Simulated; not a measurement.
System: 1T (CdI2-type) HfTe2. Method: r²SCAN+rVV10 (PAW).

Settings: plane-wave cutoff 560 eV, 18×18×8 k mesh (along the axes of the cell as run), Fermi–Dirac smearing 0.05 eV, scalar-relativistic PAW data made under PBE.

Computed at the level's own relaxed cell.

### Question
Give the computed equilibrium volume per atom, bulk modulus, equilibrium lattice constant a and lattice parameter c.

### Answer

- equilibrium volume per atom = 30.83 Å³/atom
- bulk modulus = 24.2 GPa
- equilibrium lattice constant a = 3.976 Å
- lattice parameter c = 6.756 Å

The run finds no gap.

Note: the relaxation could not lower the start's symmetry, so the cell can be a saddle point above a distorted one; the bulk modulus comes from volumes at which shape and atoms were relaxed.

Spin–orbit coupling is not included; it can open a gap where bands touch, and shift volumes and moduli.

The computed numbers hold no vibrational or temperature effects.
